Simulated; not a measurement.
A made-up structure of C4H3, doublet:

C1  (0.198, -2.296, 1.164)
C2  (0.372, -1.205, 0.538)
C3  (0.479, 0.107, 0.102)
C4  (-0.544, 0.748, -0.518)
H5  (1.422, 0.628, 0.257)
H6  (-0.435, 1.768, -0.868)
H7  (-0.104, -2.847, 2.017)
(Å)

It is relaxed with PBE-D4/def2-SVP and then PBE0-D4/def2-TZVP. Atoms count as bonded within 1.22 times the sum of their covalent radii (H–H: 0.88 Å). The end point is not checked to be a true minimum.

Task: Does its bonding change? (A judgement: the text doesn't fix the answer.)

Result: Computed: No: no bond forms or breaks.

Where it ends: The first stage lowers the energy by 0.51 eV in 8 steps. It ends as C₄H₃ ([CH][C][CH][CH]):
```
7
angstrom
C 0.1320 -2.1673 1.3257
C 0.2617 -1.1086 0.7711
C 0.4671 0.1405 0.1303
C -0.4582 0.8333 -0.4941
H 1.4858 0.5397 0.1722
H -0.5052 1.7707 -1.0271
H 0.0047 -3.1046 1.8134
```

Labels in which every atom is bracketed show which atoms are joined, not bond orders.

For scale, one of the runs: PBE0-D4/def2-TZVP relaxation, 142 basis functions, launched by `dft run in.yaml --threads 2 --pin off --events-out ev --progress --plain --max-ram 4352MiB`. Hardware: 2 CPU threads of an Intel Xeon Platinum 8259CL, shared host. Wall time about 35 s.
